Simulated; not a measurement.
Diatomic CF, multiplicity 2 (the spin of the measured ground state).

Constants: fifth-degree fit in 1/R to seven points, most abundant isotopes. Runs in def2 and cc sets follow the lowest solution found near the PBE0 minimum.

Programs: an electronic-structure code (Gaussian basis) for Hartree–Fock, density functionals and correlated methods. Each number belongs to the level named beside it.

Energies at B97M-V/def2-TZVPP:

```json
[
 {"R (Å)": "1.179482", "E (hartree)": "-137.79349099"},
 {"R (Å)": "1.211188", "E (hartree)": "-137.79889631"},
 {"R (Å)": "1.240358", "E (hartree)": "-137.80152948"},
 {"R (Å)": "1.273333", "E (hartree)": "-137.80232581"},
 {"R (Å)": "1.306308", "E (hartree)": "-137.80126799"},
 {"R (Å)": "1.344356", "E (hartree)": "-137.79825118"},
 {"R (Å)": "1.388745", "E (hartree)": "-137.79290335"}
]
```

With a reduced mass of 7.3546 u, find the minimum, the force constant and the constants.

A fifth-degree polynomial in 1/R puts the minimum at r_e = 1.2698 Å with force constant 759 N/m. Then ω_e = (1/2πc)√(k/μ) = 1324 cm⁻¹ and B_e = h/(8π²cμr_e²) = 1.422 cm⁻¹; the cubic and quartic terms give α_e = 0.018 and ω_e x_e = 11 cm⁻¹.

The program is a quantum-chemistry and plane-wave code.
